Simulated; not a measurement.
**Reading a saddle point**

A first-order saddle point of C$_{2}$H$_{4}$NS, doublet, PBE0-D4/def2-TZVP, with one imaginary mode of 944i cm⁻¹:

```xyz
8
angstrom
H -0.1629 -0.8601 1.1832
S -0.6887 -1.2227 -0.0605
C 0.4088 -0.2275 -1.0760
C -0.7031 0.6313 1.7638
N -0.6910 1.7577 2.0384
H -0.0372 -0.1615 -2.0669
H 1.3936 -0.6890 -1.1349
H 0.4805 0.7718 -0.6472
```

Computed with an electronic-structure code (basis: def2-TZVPP and def2-QZVPP); correlated methods freeze the cores; orbitals are unrestricted. Extrapolation: Hartree–Fock as exp(−7.88 √X), correlation as X^−2.97.

(1) Which contacts change along the imaginary mode, and what lies on either side? (Judge from chemistry; the calculation decides.)

(2) Which side is lower, and how far does the saddle lie above each? (Judge from chemistry; the value comes from the calculation.)

No T1 diagnostic of these runs exceeds 0.046. ⟨S²⟩ of the unrestricted Hartree–Fock references: 0.76 to 1.04 (a pure state has 0.75). The T1 diagnostic is large here, which may signal multireference character or strong orbital relaxation, so CCSD(T) is less sure. The unrestricted reference is spin-contaminated, which hurts MP2 most.

Answers

(1) The calculation gives: The step is CH₄S ([CH3][SH]) + CN → CH₃S ([CH3][S]) + HCN ([CH][N]), with the molecules in contact on both sides. Shortening one way: H1–C4; lengthening the same way: H1–S2.
| pair | one side (Å) | saddle (Å) | other side (Å) |
| --- | --- | --- | --- |
| H1–C4 | 2.56 | 1.69 | 1.08 |
| H1–S2 | 1.34 | 1.40 | 2.54 |

(2) The calculation gives: The side with H1–C4 short is lower by 1.170 eV; the saddle lies 1.679 eV above it and 0.510 eV above the other (CCSD(T) at an estimated basis limit (MP2 extrapolated from triple and quadruple zeta, plus CCSD(T) − MP2 in triple zeta); electronic energies).

Labels in which every atom is bracketed show which atoms are joined, not bond orders.

For scale, one of the runs: CCSD(T)/def2-TZVPP, 191 basis functions (an equivalent command: `dft run in.yaml --threads 4`). Time: 2.1 min of wall clock on 4 CPU threads; the host was shared. Peak host memory: 5.4 GiB.
